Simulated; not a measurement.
A made-up structure of SiH₂O₂, singlet:

```xyz
5
angstrom
O -0.9934 0.9306 -0.6534
Si -0.2635 -0.3450 0.2242
O 0.3067 0.7618 -0.8072
H -1.4947 -0.8519 -0.4025
H 1.1224 1.2089 -0.5615
```

It is relaxed with PBE-D4/def2-SVP and then PBE0-D4/def2-TZVP. Atoms count as bonded within 1.22 times the sum of their covalent radii (H–H: 0.88 Å). The end point is not checked to be a true minimum.

Q: Does its bonding change? (Judge from chemistry; the calculation decides.)

A: Computed: No: no bond forms or breaks.

Where it ends: The first stage lowers the energy by 3.41 eV in 7 steps. It ends as SiH₂O₂ ([O]1[OH][SiH]1):
```
5
angstrom
O -0.8389 1.2691 -0.4137
Si -0.5912 -0.2455 0.4546
O 0.3409 0.6399 -1.0098
H -1.2987 -1.1481 -0.5577
H 1.0654 1.1891 -0.6737
```

Labels in which every atom is bracketed show which atoms are joined, not bond orders.

For scale, one of the runs: PBE0-D4/def2-TZVP relaxation, 111 basis functions, launched by `dft run in.yaml --threads 2 --pin off --events-out ev --progress --plain --max-ram 4352MiB`. Hardware: 2 CPU threads of an Arm Neoverse V1, shared host. Wall time about 12 s.
